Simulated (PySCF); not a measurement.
Isomers of [C5H5S]+ (charge +1), one GFN2-xTB conformer each. Single-point energies are computed at PBE0/pcSseg-1 (PySCF, gas phase, no added dispersion term), electronic only.

```
         SMILES  GFN2-xTB relative energy (kcal/mol)
    c1cc[s+]cc1                                  0.0
CC(=S)c1c[cH+]1                                 70.6
```

Conformers: `[CH3:1][C:2](=[S:3])[c:4]1[cH:5][cH+:6]1` (charge +1) with C1–C2–C4–C5 -83°.

Task: What does PBE0/pcSseg-1 give for the same structures?

Result: 
```csv
SMILES,PBE0/pcSseg-1 E (Eh),PBE0/pcSseg-1 (kcal/mol),GFN2-xTB (kcal/mol),point group
c1cc[s+]cc1,-591.03289,0.0,0.0,C2v
CC(=S)c1c[cH+]1,-590.90987,77.2,70.6,Cs
```

Both levels put the same isomer lowest. As drawn, the higher has a three-membered ring, which the lower lacks.

Task: Which frontier levels and rotational constants go with these structures?

Result: 
```tsv
SMILES	HOMO (eV, PBE0/pcSseg-1)	LUMO (eV)	A, B, C (MHz)
c1cc[s+]cc1	-13.92	-8.12	5187, 3625, 2134
CC(=S)c1c[cH+]1	-12.42	-7.92	4670, 2529, 1849
```

Time and hardware: of two timed runs behind this (PBE0/pcSseg-1 NMR shielding; inputs of 11 atoms), the shorter needed 12 s of wall time and the longer 40 s, on one thread of AMD EPYC (where recorded). Some hosts were shared with other jobs.
